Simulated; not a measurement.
Elastic constant C12 (GPa) of 31 elemental solids other than molecular ones, computed with PBEsol (PAW) and with r²SCAN (PAW). The set holds measured phases with no doubt noted on the run or the magnetic state but for the caveats below. 7 more of the class have both values but aren't in it, for one of these reasons: built or high-temperature cells, doubts on the run or the magnetic state, unlike cells, values of zero, layered or molecular crystals. Solids without a value at one level (not run, failed, or a magnetic order lost), or held back for tests, aren't counted.

Every twentieth of the way through the set, in order of the shift (worked out from unrounded values):

```json
[
 {"solid": "hcp Be", "PBEsol": "22.0", "r²SCAN": "18.6", "shift (%)": "-15.4"},
 {"solid": "fcc Au", "PBEsol": "164", "r²SCAN": "144", "shift (%)": "-12.1"},
 {"solid": "fcc Ag", "PBEsol": "105", "r²SCAN": "92.7", "shift (%)": "-12.1"},
 {"solid": "hcp Tl", "PBEsol": "34.1", "r²SCAN": "30.0", "shift (%)": "-12.0"},
 {"solid": "bcc Rb", "PBEsol": "2.77", "r²SCAN": "2.44", "shift (%)": "-11.7"},
 {"solid": "bcc K", "PBEsol": "3.51", "r²SCAN": "3.21", "shift (%)": "-8.7"},
 {"solid": "fcc Pd", "PBEsol": "184", "r²SCAN": "170", "shift (%)": "-7.4"},
 {"solid": "hcp Zn", "PBEsol": "48.2", "r²SCAN": "45.0", "shift (%)": "-6.5"},
 {"solid": "hcp Zr", "PBEsol": "68.9", "r²SCAN": "65.1", "shift (%)": "-5.5"},
 {"solid": "fcc Sr", "PBEsol": "10.7", "r²SCAN": "10.2", "shift (%)": "-5.0"},
 {"solid": "fcc Rh", "PBEsol": "208", "r²SCAN": "199", "shift (%)": "-4.1"},
 {"solid": "fcc Pt", "PBEsol": "252", "r²SCAN": "242", "shift (%)": "-3.8"},
 {"solid": "hcp Ru", "PBEsol": "203", "r²SCAN": "198", "shift (%)": "-2.8"},
 {"solid": "fcc Cu", "PBEsol": "147", "r²SCAN": "143", "shift (%)": "-2.7"},
 {"solid": "hcp Os", "PBEsol": "241", "r²SCAN": "237", "shift (%)": "-1.4"},
 {"solid": "hcp Ti", "PBEsol": "89.4", "r²SCAN": "89.1", "shift (%)": "-0.3"},
 {"solid": "fcc Ca", "PBEsol": "15.4", "r²SCAN": "15.5", "shift (%)": "+0.8"},
 {"solid": "hcp Mg", "PBEsol": "25.1", "r²SCAN": "26.0", "shift (%)": "+3.7"},
 {"solid": "double-hcp La", "PBEsol": "15.7", "r²SCAN": "16.5", "shift (%)": "+5.0"},
 {"solid": "fcc Al", "PBEsol": "67.9", "r²SCAN": "73.3", "shift (%)": "+7.9"},
 {"solid": "hcp Y", "PBEsol": "24.6", "r²SCAN": "29.1", "shift (%)": "+18.6"}
]
```

The shift from PBEsol to r²SCAN has a median of -4.1 %, and eight in ten lie between -12.1 % and +5.0 %; r²SCAN is the larger in 8 of 31. Each level is at its own cell, so the shift holds the change of volume too.

The program's runs of these crystals have no spin polarisation. A magnetic state wasn't tried for fcc Pd, hcp Sc, fcc Pt, hcp Ti, hcp Y, fcc Rh with meta-GGA or hybrid levels, which favour moments.

Spin–orbit coupling is left out, also for the solids with elements from indium on (fcc Pt, hcp Os, bcc Ba, double-hcp La, hcp Tl, fcc Ir, hcp Re, bcc Cs, fcc Pb, fcc Au); its size isn't shown.

Each level is taken at its own relaxed cell. The program's density-functional and Hartree–Fock values are scalar-relativistic unless marked +SOC, with PAW data made under PBE.

The program is a code for electronic structure.
